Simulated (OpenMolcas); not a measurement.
# A workflow on triplet AlCl, part 2 of 2

OpenMolcas 26.06.

## Step 5: A single-point energy at SC-NEVPT2(2,2)/STO-3G (run 4)

step4.input reads:

```
&GATEWAY
  BASLIB = $CurrDir
  COORD
  2
  angstrom
  Al       0.000000       0.000000       0.000000
  Cl       0.000000       0.000000       2.130113
  BASIS = STO-3G
  GROUP = NoSym

&SEWARD

&RASSCF
  FILEORB = $CurrDir/step2.RasOrb
  SPIN = 3
  NACTEL = 2 0 0
  INACTIVE = 14
  RAS2 = 2
  ORBLISTING = Nothing
  ORBAPPEAR = Compact

&CASPT2
  SC-NEVPT2
  FROZEN = 10
```

The basis set STO-3G is read from a file made from the Basis Set Exchange's data (not shown).

The run is started by

```sh
$ export MOLCAS_MEM=1860
$ pymolcas step4.input > step4.log
```

Standard output:

```text
--- Start Module: gateway ---

                                              &GATEWAY

                       available to each process: 1.9 GB of memory, 1 thread

 Basis Set     1 Label: AL.STO-3G
 Basis set is read from library:.
 basistype.tbl is not found

 Basis Set     2 Label: CL.STO-3G
 Basis set is read from library:.
 basistype.tbl is not found

++    Symmetry information:
      ---------------------

                    Character Table for C1

                             E
                    a        1  x, y, xy, Rz, z, xz, Ry, yz, Rx, I
--

++    Basis set information:
      ----------------------

      Basis set label: AL.STO-3G.........

      Electronic valence basis set:
      ------------------
      Associated Effective Charge  13.000000 au
      Associated Actual Charge     13.000000 au
      Nuclear Model: Point charge

      Shell  nPrim  nBasis  Cartesian Spherical Contaminant
         s       9       3        X
         p       6       2        X

      Basis set label: CL.STO-3G.........

      Electronic valence basis set:
      ------------------
      Associated Effective Charge  17.000000 au
      Associated Actual Charge     17.000000 au
      Nuclear Model: Point charge

      Shell  nPrim  nBasis  Cartesian Spherical Contaminant
         s       9       3        X
         p       6       2        X
--

++    Molecular structure info:
      -------------------------

                    ************************************************
                    **** Cartesian Coordinates / bohr, angstrom ****
                    ************************************************

     Center  Label                x              y              z                     x              y              z
        1      AL1              0.000000       0.000000       0.000000              0.000000       0.000000       0.000000
        2      CL2              0.000000       0.000000       4.025330              0.000000       0.000000       2.130113
--

            Nuclear Potential Energy             54.90232844 au

--- Stop Module: gateway /rc=_RC_ALL_IS_WELL_ ---

--- Start Module: seward ---

                                              &SEWARD

                       available to each process: 1.9 GB of memory, 1 thread

               SEWARD will generate:
                  Multipole Moment integrals up to order  2
                  Kinetic Energy integrals
                  Nuclear Attraction integrals (point charge)
                  One-Electron Hamiltonian integrals
                  Velocity integrals
                  Orbital angular momentum around (  0.0000   0.0000   2.2722 )
                  Velocity quadrupole around (  0.0000   0.0000   2.2722 )
                  Two-Electron Repulsion integrals

                   Integrals are discarded if absolute value <: 1.00E-14
                   Integral cutoff threshold is set to       <: 1.00E-16

            Nuclear Potential Energy             54.90232844 au

      Basis set specifications :
      Symmetry species         a
      Basis functions           18

--- Stop Module: seward /rc=_RC_ALL_IS_WELL_ ---

--- Start Module: rasscf ---

                                              &RASSCF

                       available to each process: 1.9 GB of memory, 1 thread

      Header of the ONEINT file:
      --------------------------

      OrdInt status: non-squared

      Cartesian coordinates in angstrom:
      -----------------------------------------------------
      No.  Label        X            Y            Z
      -----------------------------------------------------
       1   AL1        0.00000000   0.00000000   0.00000000
       2   CL2        0.00000000   0.00000000   2.13011300
      -----------------------------------------------------
      Nuclear repulsion energy =   54.90232844

++    Wave function specifications:
      -----------------------------

      Number of closed shell electrons          28
      Number of electrons in active shells       2
      Max number of holes in RAS1 space          0
      Max nr of electrons in RAS3 space          0
      Number of inactive orbitals               14
      Number of active orbitals                  2
      Number of secondary orbitals               2
      Spin quantum number                      1.0
      State symmetry                             1
--

++    Orbital specifications:
      -----------------------

      Symmetry species                           1
                                                 a
      Frozen orbitals                            0
      Inactive orbitals                         14
      Active orbitals                            2
      RAS1 orbitals                              0
      RAS2 orbitals                              2
      RAS3 orbitals                              0
      Secondary orbitals                         2
      Deleted orbitals                           0
      Number of basis functions                 18
--

++    CI expansion specifications:
      ----------------------------

      Number of CSFs                             1
      Number of determinants                     1
      Number of root(s) required                 1
      Root chosen for geometry opt.              1
      CI root used                               1

      highest root included in the CI            1
      max. size of the explicit Hamiltonian      1
--

++    Optimization specifications:
      ----------------------------

      RASSCF algorithm: Conventional
      Maximum number of macro iterations       200
      Maximum number of SX iterations          100
      Threshold for RASSCF energy            1.000E-08
      Threshold for max MO rotation          1.000E-01
      Threshold for max BLB element          1.000E-04
      Level shift parameter                  5.000E-01
      Make Quasi-Newton update
--

      The MO-coefficients are taken from the file:
      step2.RasOrb
      Title: RASSCF average (pseudo-natural) orbitals

      Total molecular charge    0.00

      ************************************************************************************************************************
      *                                            Wave function control section                                             *
      ************************************************************************************************************************

                                         RASSCF iterations: Energy and convergence statistics
                                         ----------------------------------------------------

          iter iter root      energy       change     param      element    value   shift minimum  type update hh:mm:ss
 Nr of preliminary CI iterations:   1
        1   1    2    1  -693.51343844    0.00E+00   1.76E-06   12  18 1 -1.65E-06   0.33   0.00    SX    NO    0:00:00
        2   1    2    1  -693.51343844   -8.41E-12   1.21E-06   16  18 1  8.30E-07   0.33   0.00    SX    NO    0:00:00
        3   1    2    1  -693.51343844   -3.41E-12   8.33E-07   16  18 1  5.75E-07   0.33   0.00    SX    NO    0:00:00
        4   1    2    1  -693.51343844   -9.09E-13   5.78E-07   16  18 1  3.99E-07   0.33   0.00    SX    NO    0:00:00
      Convergence after  4 iterations
        5   1    2    1  -693.51343844   -3.41E-13   5.78E-07   16  18 1  2.78E-07   0.33   0.00    SX    NO    0:00:00

      ************************************************************************************************************************
                                                      Wave function printout:
                       occupation of active orbitals, and spin coupling of open shells (u,d: Spin up or down)
      ************************************************************************************************************************

      Note: transformation to natural orbitals
      has been made, which may change the order of the CSFs.

      printout of CI-coefficients larger than  0.05 for root  1
      energy=    -693.513438
      conf/sym  11     Coeff  Weight
             1  uu   1.00000 1.00000

      Natural orbitals and occupation numbers for root  1
      sym 1:   1.000000   1.000000

      ************************************************************************************************************************
      *                                                    Final results                                                     *
      ************************************************************************************************************************

++    Final optimization conditions:
      ------------------------------

      Average CI energy                            -693.51343844
      RASSCF energy for state  1                   -693.51343844
      Super-CI energy                                -0.00000000
      RASSCF energy change                           -0.00000000
      Max change in MO coefficients               6.484E-07
      Max non-diagonal density matrix element     5.779E-07
      Maximum BLB matrix element                  2.778E-07
      (orbital pair  16,  18 in symmetry   1)
      Norm of electronic gradient            3.092E-07
--

      Final state energy(ies):
      ------------------------

::    RASSCF root number  1 Total energy:   -693.51343844
      Von Neumann Entropy (Root   1) =  1.00000

      Mulliken population analysis for root number:  1
      -----------------------------------------------

++    Molecular charges:
      ------------------

      Mulliken charges per centre
      ---------------------------

                AL1     CL2
      Total   12.4673 17.5327

      N-E      0.5327 -0.5327

      Total electronic charge=   30.000000

      Total            charge=   -0.000000
--

      Expectation values of various properties for root number:  1
      -----------------------------------------------------------

++    Molecular properties:
      ---------------------

      Charge (e):
                      =   -0.0000
      Dipole Moment (debye):
      Origin of the operator (angstrom)=    0.0000    0.0000    1.2024
                   X=  1.7656E-06               Y=  7.7727E-07               Z= -5.1684E+00           Total=  5.1684E+00
      Quadrupole Moment (debye*angstrom):
      Origin of the operator (angstrom)=    0.0000    0.0000    1.2024
                  XX= -2.0637E+01              XY= -9.3479E-01              XZ=  3.9562E-07              YY= -1.8709E+01
                  YZ=  5.1714E-08              ZZ= -1.8892E+01
      In traceless form (debye*angstrom)
                  XX= -1.8368E+00              XY= -1.4022E+00              XZ=  5.9343E-07              YY=  1.0554E+00
                  YZ=  7.7571E-08              ZZ=  7.8144E-01
--

      Mulliken spin population analysis for root number:  1
      ---------------------------------------------------

++    Molecular charges:
      ------------------

      Mulliken spin population per centre
      ---------------------------

                AL1     CL2
      Total    1.8980  0.1020

      Total electronic spin=    2.000000
--

      Average orbitals are written to the RASORB file
      Natural orbitals for root   1 are written to the RASORB.1 file
      Spin density orbitals for root   1 are written to the SPDORB.1 file

--- Stop Module: rasscf /rc=_RC_ALL_IS_WELL_ ---

--- Start Module: caspt2 ---

                                              &CASPT2

                       available to each process: 1.9 GB of memory, 1 thread

 ###############################################################################
 ###    WARNING: User changed nr of frozen orbitals.                         ###
 ###############################################################################

++    Wave function specifications:
      -----------------------------

      Number of closed shell electrons           8
      Number of electrons in active shells       2
      Max number of holes in RAS1 space          0
      Max number of electrons in RAS3 space      0
      Number of inactive orbitals                4
      Number of active orbitals                  2
      Number of secondary orbitals               2
      Spin quantum number                      1.0
      State symmetry                             1
      Number of CSFs                             1
      Number of CASSCF root(s) available         1
      NEVPT2 state passed to geometry opt.       1
      A file JOBMIX will be created
      This is a high spin open shell RHF reference function
--

++    Orbital specifications:
      -----------------------

      Symmetry species                           1
                                                 a
      Frozen orbitals                           10
      Inactive orbitals                          4
      Active orbitals                            2
      Secondary orbitals                         2
      Deleted orbitals                           0
      Number of basis functions                 18
--

++    NEVPT2 specifications:
      ----------------------

      Type of calculation                        SS-NEVPT2
      Internal contraction for energies          partially and strongly contracted
                                                 (PC-NEVPT2 and SC-NEVPT2)
      Denominator threshold for SC-NEVPT2        1.00E-09
      Fock operator                              state-specific
      0th-order Hamiltonian                      DYALL
      IPEA shift                                 0.00
      Real shift                                 0.00
      Imaginary shift                            0.00
      The input orbitals will be transformed to quasi-canonical
--

--------------------------------------------------------------------------------
 Estimated memory requirements:
  POLY3 :                   250042
  RHS:                      250292
  SIGMA :                   250256
  PRPCTL:                        0
 Available workspace:    232492045

++ NEVPT2 computation for group   1

********************************************************************************
 Multi-State initialization phase begins for group   1
--------------------------------------------------------------------------------
********************************************************************************
 Compute H0 matrices for state    1
--------------------------------------------------------------------------------
--------------------------------------------------------------------------------
 H0 matrices have been computed.

********************************************************************************
  NEVPT2 EQUATION SOLUTION
--------------------------------------------------------------------------------
 ###############################################################################
 ###    Location: AixRd                                                      ###
 ###    File: LUCIEX                                                         ###
 ###    Premature abort while reading buffer from disk                       ###
 ###    End of file reached                                                  ###
 ###############################################################################

--- Stop Module: caspt2 /rc=-6 ---

.########################.
.# Non-zero return code #.
.########################.

    Timing: Wall=1.52 User=1.14 System=0.37
```

Run time: 1.8 s. Hardware: 1 thread of Arm Neoverse V1, shared host; peak memory 0.37 GiB.

The run ended with an error.

## Step 6: A single-point energy at MRCI(2,2)/STO-3G (run 5)

step5.inp reads:

```
&GATEWAY
  BasLib=$CurrDir
  Coord
  2
  angstrom
  Al       0.000000       0.000000       0.000000
  Cl       0.000000       0.000000       2.130113
  Basis=STO-3G
  Group=NoSym

&SEWARD

&RASSCF
  FileOrb=$CurrDir/step2.RasOrb
  Spin=3
  Nactel=2 0 0
  Inactive=14
  Ras2=2
  OrbListing=Nothing
  OrbAppear=Compact

&MOTRA
  LumOrb
  Frozen=10

&GUGA
  Electrons=10
  Spin=3
  Inactive=4
  Active=2
  CIAll=1

&MRCI
  SDCI
```

The basis set STO-3G is read from a file made from the Basis Set Exchange's data (not shown).

The run is started by

```sh
$ export MOLCAS_MEM=1860
$ pymolcas step5.inp > step5.log
```

Standard output, cut to the lines that bear on the results:

```text
--- Start Module: gateway ---
[...]
--- Stop Module: gateway /rc=_RC_ALL_IS_WELL_ ---
[...]
      Basis functions           18
[...]
      Number of active orbitals                  2
[...]
      Spin quantum number                      1.0
[...]
      Active orbitals                            2
[...]
      Number of CSFs                             1
[...]
      Number of root(s) required                 1
[...]
      Convergence after  4 iterations
[...]
      printout of CI-coefficients larger than  0.05 for root  1
      energy=    -693.513438
      conf/sym  11     Coeff  Weight
             1  uu   1.00000 1.00000
      Natural orbitals and occupation numbers for root  1
      sym 1:   1.000000   1.000000
      ************************************************************************************************************************
      *                                                    Final results                                                     *
[...]
::    RASSCF root number  1 Total energy:   -693.51343844
[...]
      Dipole Moment (debye):
      Origin of the operator (angstrom)=    0.0000    0.0000    1.2024
                   X=  1.7656E-06               Y=  7.7727E-07               Z= -5.1684E+00           Total=  5.1684E+00
      Quadrupole Moment (debye*angstrom):
[...]
      *** WARNING: Default frozen orbitals is overwritten by user input.
      *** Default values:   7
[...]
--- Start Module: guga ---
[...]
--- Stop Module: guga /rc=_RC_ALL_IS_WELL_ ---
--- Start Module: mrci ---
[...]
       (But an ACPF correction will be computed)
       USE THE DEFAULT ACPF G-VALUE GFAC=  0.20000000000000001
[...]
                      CI ENERGY:  -693.52590142
[...]
                ACPF CORRECTION:    -0.00015284
[...]
      Total electronic charge=   30.000000
      Total            charge=   -0.000000
[...]
     ACPF CORRECTION:     -0.00015284
[...]
  CI State   1     Total energy:   -693.52590142     QDav:     -0.00019164     QACPF:     -0.00015284
[...]
--- Stop Module: mrci /rc=_RC_ALL_IS_WELL_ ---
[...]
```

Run time: 1.9 s. Hardware: 1 thread of Arm Neoverse V1, shared host; peak memory 0.37 GiB.

## Step 7: Results

This closing draws on all 2 parts.

| quantity | value |
| --- | --- |
| run 1, UHF/STO-3G: total energy | -693.51365 Eh |
| run 1, UHF/STO-3G: dipole moment | 5.16 D |
| run 1, UHF/STO-3G: HOMO energy (highest over α and β) | -2.28 eV |
| run 1, UHF/STO-3G: LUMO energy (lowest over α and β) | 4.80 eV |
| run 1, UHF/STO-3G: ⟨S²⟩ | 2.001 |
| run 2, CASSCF(2,2)/STO-3G: total energy | -693.51344 Eh |
| run 2, CASSCF(2,2)/STO-3G: dipole moment (CASSCF density) | 5.17 D |
| run 3, CASPT2(2,2)/STO-3G: total energy | -693.52219 Eh |
| run 3, CASPT2(2,2)/STO-3G: dipole moment (CASSCF density) | 5.17 D |
| run 5, MRCI(2,2)/STO-3G: total energy | -693.52590 Eh |
| run 5, MRCI(2,2)/STO-3G: dipole moment (CASSCF density) | 5.17 D |
| run 4, SC-NEVPT2(2,2)/STO-3G | no result (crashed) |

**Reading.** 1 of the 5 runs did not end normally.
